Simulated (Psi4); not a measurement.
# MP4(SDQ)/2ZaPa-NR (Cholesky decomposition) run of CH6Al− ([AlMeH3]-)

Aim: the energy change on altering one bond length of CH6Al− ([AlMeH3]-) at MP4(SDQ)/2ZaPa-NR (Cholesky decomposition), from 2 runs. 

The calculation is run with Psi4 1.11.

## (1) Starting point

CH6Al−: 8 atoms, total charge -1, spin state singlet. As SMILES, `[H][Al-]([H])([H])[CH3]`. The shape comes from GFN2-xTB, which is rough for such elements, and wasn't checked as a minimum.

Bond lengths: Al1–C2 2.049 Å, C2–H3 1.100 Å, C2–H4 1.101 Å, C2–H5 1.101 Å, Al1–H6 1.625 Å, Al1–H7 1.624 Å, Al1–H8 1.626 Å. Some angles: Al1–C2–H3 113.7°, Al1–C2–H4 113.4°, Al1–C2–H5 113.6°, C2–Al1–H6 109.4°, C2–Al1–H7 109.4°, C2–Al1–H8 109.5°, H3–C2–H4 105.1°, H3–C2–H5 105.1°, H4–C2–H5 105.0°, H6–Al1–H7 109.5°.

## (2) The energy at MP4(SDQ)/2ZaPa-NR (Cholesky decomposition)

Input file calc.inp:

```
memory 1600 MB

molecule geom {
  -1 1
  Al
  C 1 2.049248
  H 2 1.100086 1 113.72128
  H 2 1.100751 3 105.09571 1 124.60955
  H 2 1.100523 3 105.07034 4 110.55009
  H 1 1.625451 2 109.41406 3 176.99401
  H 1 1.623717 6 109.45468 2 119.92408
  H 1 1.625604 7 109.4934 6 -120.00812
  no_reorient
  no_com
}

set {
  scf_type cd
}

result, w = energy('mp4(sdq)/2ZaPa-NR', return_wfn=True)
print_variables()
```

Command:

```
$ psi4 -n 1 calc.inp calc.out
```

calc.out:

```text
[...]
  Running in c1 symmetry.
[...]
  Nuclear repulsion =   55.212203501284712
[...]
  Multiplicity = 1
[...]
  Nalpha       = 13
  Nbeta        = 13
[...]
    Number of basis functions: 81
[...]
   @RHF iter   1:  -283.14275978875941   -8.31198e-01   5.72489e-03 ADIIS/DIIS
[...]
   @RHF iter  10:  -283.28297610185513   -4.88853e-12   3.00771e-09 DIIS
[...]
    Orbital Energies [Eh]
    ---------------------
    Doubly Occupied:
       1A    -58.212588     2A    -11.009927     3A     -4.630357
       4A     -2.943859     5A     -2.943853     6A     -2.943668
       7A     -0.726424     8A     -0.352500     9A     -0.346612
      10A     -0.346404    11A     -0.196718    12A     -0.196621
      13A     -0.196494
[...]
  @RHF Final Energy:  -283.28297610185513
   => Energetics <=
    Nuclear Repulsion Energy =             55.2122035012847121
    One-Electron Energy =                -506.8983115761887461
    Two-Electron Energy =                 168.4031319730488860
    Total Energy =                       -283.2829761018551835
[...]
 Multipole Moments:
 ------------------------------------------------------------------------------------
     Multipole            Electronic (a.u.)      Nuclear  (a.u.)        Total (a.u.)
 ------------------------------------------------------------------------------------
 L = 1.  Multiply by 2.5417464519 to convert [e a0] to [Debye]
 Dipole X            :          0.0016374           -0.0025456           -0.0009082
 Dipole Y            :         -0.0082564            0.0059313           -0.0023251
 Dipole Z            :         -1.1266753            2.2984970            1.1718217
 Magnitude           :                                                    1.1718244
[...]
      * MP2 total energy:                   -283.560575484514
[...]
      * MP3 total energy:                   -283.595288547143
[...]
```

Wall time 10 s (1 thread of Intel Xeon Platinum 8259CL at 2.50GHz (Skylake/Cascade Lake), shared host); peak memory 0.55 GiB.

## (3) The distorted shape, same level

Input file calc.py:

```python
import psi4

psi4.set_memory('1600 MB')
psi4.set_num_threads(1)
psi4.set_output_file('run.log', False)

mol = psi4.geometry("""
-1 1
Al    -0.156112     0.005048    -0.932250
C     -0.151922    -0.002332     1.116980
H     -1.155992     0.062088     1.561820
H      0.410508     0.835788     1.556160
H      0.296908    -0.907402     1.553500
H      1.528860    -0.014950    -1.530090
H     -0.903632     1.343808    -1.466470
H     -0.940882    -1.309322    -1.479200
units angstrom
no_reorient
no_com
""")

psi4.set_options({
    'scf_type': 'cd',
})

E, wfn = psi4.energy("mp4(sdq)/2ZaPa-NR", molecule=mol, return_wfn=True)
print('E =', round(E, 9))
```

Command:

```
$ python calc.py
```

run.log:

```text
[...]
  Running in c1 symmetry.
[...]
  Nuclear repulsion =   54.751851110039858
[...]
  Multiplicity = 1
[...]
  Nalpha       = 13
  Nbeta        = 13
[...]
    Number of basis functions: 81
[...]
   @RHF iter   1:  -283.14104622721686   -8.61576e-01   5.70607e-03 DIIS/ADIIS
[...]
   @RHF iter  10:  -283.28013467813412   -4.60432e-12   2.91663e-09 DIIS
[...]
    Orbital Energies [Eh]
    ---------------------
    Doubly Occupied:
       1A    -58.228317     2A    -11.014115     3A     -4.643331
       4A     -2.956972     5A     -2.956840     6A     -2.956680
       7A     -0.730123     8A     -0.351031     9A     -0.349883
      10A     -0.348851    11A     -0.201654    12A     -0.201215
      13A     -0.186004
[...]
  @RHF Final Energy:  -283.28013467813412
   => Energetics <=
    Nuclear Repulsion Energy =             54.7518511100398584
    One-Electron Energy =                -505.8139398903197730
    Two-Electron Energy =                 167.7819541021457610
    Total Energy =                       -283.2801346781341181
[...]
 Multipole Moments:
 ------------------------------------------------------------------------------------
     Multipole            Electronic (a.u.)      Nuclear  (a.u.)        Total (a.u.)
 ------------------------------------------------------------------------------------
 L = 1.  Multiply by 2.5417464519 to convert [e a0] to [Debye]
 Dipole X            :          7.0559383           -7.0018473            0.0540911
 Dipole Y            :         -0.1218116            0.1164865           -0.0053251
 Dipole Z            :         11.6178321           -9.8674884            1.7503436
 Magnitude           :                                                    1.7511873
[...]
      * MP2 total energy:                   -283.556784442674
[...]
      * MP3 total energy:                   -283.591439867300
[...]
```

The script printed:

```text
E = -283.597473003
```

Wall time 10 s (1 thread of Intel Xeon Platinum 8259CL at 2.50GHz (Skylake/Cascade Lake), shared host); peak memory 0.56 GiB.

## (4) Results

At MP4(SDQ)/2ZaPa-NR (Cholesky decomposition):

| quantity | value |
| --- | --- |
| first shape: total energy | -283.60125 Eh |
| first shape: HOMO energy (Hartree–Fock orbitals) | -5.35 eV |
| first shape: LUMO energy (Hartree–Fock orbitals) | 3.71 eV |
| first shape: HOMO–LUMO gap (to an unbound level, set by the basis) | 9.05 eV |
| first shape: correlation energy | -318.3 mEh |
| distorted shape: total energy | -283.59747 Eh |
| distorted shape: HOMO energy (Hartree–Fock orbitals) | -5.06 eV |
| distorted shape: LUMO energy (Hartree–Fock orbitals) | 3.71 eV |
| distorted shape: HOMO–LUMO gap (to an unbound level, set by the basis) | 8.77 eV |
| distorted shape: correlation energy | -317.3 mEh |
| energy change with the Al1–H6 bond stretched from 1.625 to 1.788 Å | 0.103 eV |

With the Al1–H6 bond stretched from 1.625 to 1.788 Å the energy rises by 0.10 eV (9.9 kJ/mol). The first shape isn't relaxed at this level, so the change isn't measured from a minimum.
